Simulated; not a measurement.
Species: C$_{4}$H$_{9}$O, charge 0, multiplicity 2. It need not be the lowest isomer of its formula. 
Structure (B3LYP-D3(BJ)/def2-TZVP minimum search):
```
C
H 1 1.0971
C 1 1.4877 2 107.30
O 3 1.3736 1 114.93 2 -51.81
H 4 0.9626 3 109.71 1 -174.40
H 3 1.0874 4 116.76 5 -24.82
C 1 1.5293 2 108.58 3 119.33
H 7 1.0909 1 111.35 2 -58.89
H 7 1.0912 8 108.31 1 -121.99
H 7 1.0935 8 107.99 9 -116.23
C 1 1.5412 2 107.31 3 -120.47
H 11 1.0900 1 110.79 2 62.25
H 11 1.0927 12 108.40 1 121.67
H 11 1.0930 12 108.24 13 116.99
```
Charge 0, spin multiplicity 2.


Wanted: enthalpy of formation at 298 K (from the atomisation energy, B3LYP-D3(BJ)/def2-TZVP harmonic zero-point and thermal terms from the program, and the atoms' enthalpies of formation in the G2/97 table; no spin-orbit terms, and no core term in the frozen-core levels), in kcal/mol. Correlated levels leave the core frozen unless marked. UHF or UKS for open shells. No spin-orbit coupling. No relativistic terms. The coupled-cluster limit lacks core correlation, which all-electron functionals hold. CBS marks a two-point X^-3 extrapolation of the correlation energy; Hartree-Fock from the larger set.

```tsv
level	program	enthalpy of formation at 298 K (kcal/mol)
PBE-D3(BJ)/def2-TZVPD	unnamed code + dftd3	-52.3
revPBE/def2-TZVPD	unnamed code	-2.1
r2SCAN-D3(BJ)/def2-TZVPD	unnamed code + dftd3	-28.9
B97M-V/def2-TZVPD	unnamed code	-22.0
```

Problem. Estimate the value at CCSD(T)/CBS(cc-pVTZ,cc-pVQZ) as computed with an electronic-structure code.

Solution. -21.9 kcal/mol
